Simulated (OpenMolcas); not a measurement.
# NH+ (SMILES [NH+]) at 6 levels

Aim: a comparison of 6 runs (U-r2SCAN/6-31G**, UB3LYP/6-31G**, UPBE/6-31G**, UPBE0/6-31G**, USVWN5/6-31G**, ROCCSD(T)/6-31G**) of NH+. 

Program for the calculation: OpenMolcas 26.06.

### Step 1. Starting point

The species is NH+ (2 atoms), meant as a doublet with charge +1. SMILES: `[NH+]`. The N1–H2 distance was set to 1.366 Å, away from the relaxed value.

Bond lengths: N1–H2 1.366 Å.

### Step 2. The energy at U-r2SCAN/6-31G(d,p) (spherical functions) (run 1)

Input file run.input:

```
&GATEWAY
  BasLib=$CurrDir
  Coord
  2
  angstrom
  N        0.000000       0.000000      -0.273150
  H        0.000000       0.000000       1.092650
  Basis=6-31Gss
  Group=NoSym

&SEWARD
  GridInput
  Grid=UltraFine
  End of Grid

&SCF
  UHF
  Charge=1
  Spin=2
  KSDFT=2
  1.0 MGGA_X_R2SCAN
  1.0 MGGA_C_R2SCAN
  Thresholds=1e-10 1e-07 1e-07 1e-05
  PrOrbitals=1 1
```

The basis set 6-31G** is read from a file made from the Basis Set Exchange's data (not shown).

On the command line:

```bash
export MOLCAS_MEM=1860
pymolcas run.input > run.log
```

Log:

```text
--- Start Module: gateway ---
[...]
--- Stop Module: gateway /rc=_RC_ALL_IS_WELL_ ---
--- Start Module: seward ---
[...]
      Basis functions           19
--- Stop Module: seward /rc=_RC_ALL_IS_WELL_ ---
[...]
--- Start Module: scf ---
[...]
       Convergence after  40 Iterations
[...]
::    Total KS-DFT energy                             -54.6547786844
[...]
      Total spin, S                                     0.5036370704
[...]
      Total electronic charge=    7.000000
      Total            charge=    1.000000
[...]
      Dipole Moment (debye):
      Origin of the operator (angstrom)=    0.0000    0.0000   -0.1815
                   X=  3.7808E-08               Y= -2.4099E-08               Z=  2.5778E+00           Total=  2.5778E+00
      Center of Charge (angstrom)
[...]
--- Stop Module: scf /rc=_RC_ALL_IS_WELL_ ---
[...]
```

It took 18 s on 1 thread of AMD EPYC 7R43 (Zen 3), shared host; peak memory 0.37 GiB.

### Step 3. The energy at UB3LYP/6-31G(d,p) (spherical functions) (run 2)

Input file run.inp:

```
&GATEWAY
  BASLIB = $CurrDir
  COORD
  2
  angstrom
  N        0.000000       0.000000      -0.273150
  H        0.000000       0.000000       1.092650
  BASIS = 6-31Gss
  GROUP = NoSym

&SEWARD
  GRIDINPUT
  Grid=UltraFine
  End of Grid

&SCF
  UHF
  CHARGE = 1
  SPIN = 2
  KSDFT = B3LYP
  THRESHOLDS = 1e-10 1e-07 1e-07 1e-05
  PRORBITALS = 1 1
```

The basis set 6-31G** is read from a file made from the Basis Set Exchange's data (not shown).

On the command line:

```bash
export MOLCAS_MEM=1860
pymolcas run.inp > run.log
```

Log:

```text
--- Start Module: gateway ---
[...]
--- Stop Module: gateway /rc=_RC_ALL_IS_WELL_ ---
--- Start Module: seward ---
[...]
      Basis functions           19
--- Stop Module: seward /rc=_RC_ALL_IS_WELL_ ---
[...]
--- Start Module: scf ---
[...]
       Convergence after  23 Iterations
[...]
::    Total KS-DFT energy                             -54.6948671625
[...]
      Total spin, S                                     0.5021364761
[...]
      Total electronic charge=    7.000000
      Total            charge=    1.000000
[...]
      Dipole Moment (debye):
      Origin of the operator (angstrom)=    0.0000    0.0000   -0.1815
                   X= -4.3671E-16               Y= -7.5289E-17               Z=  2.6052E+00           Total=  2.6052E+00
      Center of Charge (angstrom)
[...]
--- Stop Module: scf /rc=_RC_ALL_IS_WELL_ ---
[...]
```

It took 11 s on 1 thread of AMD EPYC 7R43 (Zen 3), shared host; peak memory 0.36 GiB.

Runs 3 to 4 aren't shown in full; the table further down has their settings and results.

### Step 4. A single-point energy at USVWN5/6-31G(d,p) (spherical functions) (run 5)

Input file run.inp:

```
>>> EXPORT MOLCAS_PRINT=2

&gateway
 baslib=$CurrDir
 coord
 2
 angstrom
 N        0.000000       0.000000      -0.273150
 H        0.000000       0.000000       1.092650
 basis=6-31Gss
 group=NoSym

&seward
 gridinput
 Grid=UltraFine
 End of Grid

&scf
 uhf
 charge=1
 spin=2
 ksdft=SVWN5
 thresholds=1e-10 1e-07 1e-07 1e-05
 prorbitals=1 1
```

The basis set 6-31G** is read from a file made from the Basis Set Exchange's data (not shown).

On the command line:

```bash
export MOLCAS_MEM=1860
pymolcas run.inp > run.log
```

Log:

```text
--- Start Module: gateway ---
[...]
--- Stop Module: gateway /rc=_RC_ALL_IS_WELL_ ---
--- Start Module: seward ---
[...]
      Basis functions           19
--- Stop Module: seward /rc=_RC_ALL_IS_WELL_ ---
[...]
--- Start Module: scf ---
[...]
       Convergence after  30 Iterations
[...]
::    Total KS-DFT energy                             -54.2062656226
[...]
      Total spin, S                                     0.5020552628
[...]
      Total electronic charge=    7.000000
      Total            charge=    1.000000
[...]
      Dipole Moment (debye):
      Origin of the operator (angstrom)=    0.0000    0.0000   -0.1815
                   X=  1.6083E-14               Y=  3.0725E-14               Z=  2.5833E+00           Total=  2.5833E+00
      Center of Charge (angstrom)
[...]
--- Stop Module: scf /rc=_RC_ALL_IS_WELL_ ---
[...]
```

It took 11 s on 1 thread of AMD EPYC 7R43 (Zen 3), shared host; peak memory 0.37 GiB.

### Step 5. A single-point energy at ROCCSD(T)/6-31G(d,p) (spherical functions) (run 6)

Input file run.inp:

```
* HN CCSD(T)

&gateway
 baslib
 $CurrDir
 coord
 2
 angstrom
 N        0.000000       0.000000      -0.273150
 H        0.000000       0.000000       1.092650
 basis
 6-31Gss
 group
 NoSym

&seward

&scf
 uhf
 charge
 1
 spin
 2
 thresholds
 1e-10 1e-07 1e-07 1e-05
 prorbitals
 1 1

&rasscf
 fileorb
 $Project.UnaOrb
 spin
 2
 nactel
 1 0 0
 inactive
 3
 ras2
 1
 outorbitals
 Canonical
 orblisting
 Nothing

&motra
 jobiph
 frozen
 1

&ccsdt
 cct
 triples
 3
 iterations
 80
 accuracy
 1e-08
 extrapolation
 5 4
```

The basis set 6-31G** is read from a file made from the Basis Set Exchange's data (not shown).

On the command line:

```bash
export MOLCAS_MEM=1860
pymolcas run.inp > run.log
```

Log:

```text
--- Start Module: gateway ---
[...]
--- Stop Module: gateway /rc=_RC_ALL_IS_WELL_ ---
[...]
      Basis functions           19
[...]
       Convergence after  23 Iterations
[...]
::    Total SCF energy                                -54.4515064725
[...]
      Total spin, S                                     0.5107166734
[...]
      Number of active orbitals                  1
[...]
      Spin quantum number                      0.5
[...]
      Active orbitals                            1
[...]
      Number of CSFs                             1
[...]
      Number of root(s) required                 1
[...]
      Convergence after  7 iterations
[...]
      printout of CI-coefficients larger than  0.05 for root  1
      energy=     -54.446458
      conf/sym  1     Coeff  Weight
             1  u   1.00000 1.00000
      Natural orbitals and occupation numbers for root  1
      sym 1:   1.000000
      ************************************************************************************************************************
      *                                                    Final results                                                     *
[...]
::    RASSCF root number  1 Total energy:    -54.44645848
[...]
      Total electronic charge=    7.000000
      Total            charge=    1.000000
[...]
      Dipole Moment (debye):
      Origin of the operator (angstrom)=    0.0000    0.0000   -0.1815
                   X=  6.2180E-13               Y= -7.8409E-14               Z=  2.9133E+00           Total=  2.9133E+00
      Center of Charge (angstrom)
[...]
--- Start Module: motra ---
[...]
      *** WARNING: Default frozen orbitals is overwritten by user input.
      *** Default values:   1
[...]
--- Stop Module: motra /rc=_RC_ALL_IS_WELL_ ---
--- Start Module: ccsdt ---
[...]
      Convergence after                    19  Iterations
      Total energy (diff) :     -54.57154931      -0.00000000
[...]
 METHOD                       : CCSD+T(CCSD)+<T3(1)WT1>+<T3(1)UT2> = CCSD(T)
[...]
       CCSD     =       -54.5715493094747
[...]
--- Stop Module: ccsdt /rc=_RC_ALL_IS_WELL_ ---
[...]
```

Run time: 6.6 s. Hardware: 1 thread of AMD EPYC 7R43 (Zen 3), shared host; peak memory 0.37 GiB.

### Step 6. All runs side by side

```tsv
run	level	integration grid	frozen core orbitals	energy (Eh)	HOMO energy (eV)	LUMO energy (eV)	⟨S²⟩	wall time
1	U-r2SCAN/6-31G** (spherical functions)	UltraFine	–	-54.654779	-20.18	-18.45	0.757	18 s
2	UB3LYP/6-31G** (spherical functions)	UltraFine	–	-54.694867	-21.22	-17.41	0.754	11 s
3	UPBE/6-31G** (spherical functions)	UltraFine	–	-54.623338	-19.75	-19.05	0.753	12 s
4	UPBE0/6-31G** (spherical functions)	UltraFine	–	-54.626830	-21.42	-17.03	0.754	9.9 s
5	USVWN5/6-31G** (spherical functions)	UltraFine	–	-54.206266	-19.61	-19.52	0.754	11 s
6	ROCCSD(T)/6-31G** (spherical functions)	–	1	-54.573686	–	–	–	6.6 s
```

### Step 7. Outcome

| quantity | value |
| --- | --- |
| run 6: total energy | -54.57369 Eh |
| run 6: (T) correction | -2.14 mEh |

**Reading.** Totals of different functionals can't be ranked against each other. All runs together took 69 s, the longest 18 s.
